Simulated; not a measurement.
Results of PBE-D3(BJ) (PAW) for 1T (CdI2-type) HfTe2 (structure not from a measured cell).

Numerical settings: plane-wave cutoff 500 eV, scalar-relativistic PAW data made under PBE.

Computed at the level's own relaxed cell.

Task: Predict the volume per atom, equilibrium lattice constant a and c axis length.

Result: 
* **volume per atom**: 28.67 Å³/atom
* **equilibrium lattice constant a**: 3.888 Å
* **c axis length**: 6.568 Å

Note: the relaxation could not lower the start's symmetry, so the cell can be a saddle point above a distorted one.

Spin–orbit coupling is not included.

The computed numbers hold no vibrational or temperature effects.
